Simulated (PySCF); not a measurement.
Isomers of [C4H10P]-.

All values: PBE0/pcSseg-1 (PySCF) at GFN2-xTB geometries, gas phase, one conformer each.

(1) Rank by LUMO energy, lowest first.
A. `[CH3:1][P-:2][CH:3]([CH3:4])[CH3:5]` (charge -1) with C1–P2–C3–C4 -76°
B. `CC(C)(C)[PH-]`
C. `[CH3:1][CH:2]([CH3:3])[CH2:4][PH-:5]` (charge -1) with C1–C2–C4–P5 -62°, C2–C4–P5–H -61°

(2) Rank by the lowest IAO charge on any atom, highest value first.
A. `[CH3:1][CH:2]([CH3:3])[CH2:4][PH-:5]` (charge -1) with C1–C2–C4–P5 -62°, C2–C4–P5–H -61°
B. `[CH3:1][P-:2][CH:3]([CH3:4])[CH3:5]` (charge -1) with C1–P2–C3–C4 -76°
C. `C(C)([PH-])(C)C`

(3) Rank by HOMO energy, highest first.
A. `[CH3:1][CH2:2][CH2:3][P-:4][CH3:5]` (charge -1) with C1–C2–C3–P4 180°, C2–C3–P4–C5 180°
B. `CC(C)(C)[PH-]`
C. `[CH3:1][P-:2][CH:3]([CH3:4])[CH3:5]` (charge -1) with C1–P2–C3–C4 -76°

## Answers

(1) C (5.14 eV), B (5.37 eV), A (5.59 eV).

(2) B (-0.583 e), A (-0.600 e), C (-0.622 e).

(3) A (1.75 eV), C (1.58 eV), B (1.32 eV).

All values together:

| SMILES | HOMO (eV) | LUMO (eV) | lowest IAO charge (e) | highest IAO charge (e) | lowest Hirshfeld charge (e) | highest Hirshfeld charge (e) |
| --- | --- | --- | --- | --- | --- | --- |
| CC(C)C[PH-] | 1.40 | 5.14 | -0.600 (P) | +0.159 (H) | -0.512 (P) | +0.020 (H) |
| CC(C)(C)[PH-] | 1.32 | 5.37 | -0.622 (P) | +0.128 (H) | -0.507 (P) | +0.015 (H) |
| C[P-]C(C)C | 1.58 | 5.59 | -0.583 (C) | +0.130 (H) | -0.424 (P) | +0.017 (H) |
| CCC[P-]C | 1.75 | 5.18 | -0.583 (C) | +0.121 (H) | -0.459 (P) | +0.022 (H) |

Conformers: `[CH3:1][CH:2]([CH3:3])[CH2:4][PH-:5]` (charge -1) with C1–C2–C4–P5 -62°, C2–C4–P5–H -61°; `[CH3:1][P-:2][CH:3]([CH3:4])[CH3:5]` (charge -1) with C1–P2–C3–C4 -76°; `[CH3:1][CH2:2][CH2:3][P-:4][CH3:5]` (charge -1) with C1–C2–C3–P4 180°, C2–C3–P4–C5 180°.

Time and hardware: 4 timed runs behind this (PBE0/pcSseg-1 NMR shielding; inputs of 15 atoms) needed 15 to 38 s of wall time each, on one thread of Arm Neoverse V1 (where recorded). Some hosts were shared, so the times are rough.
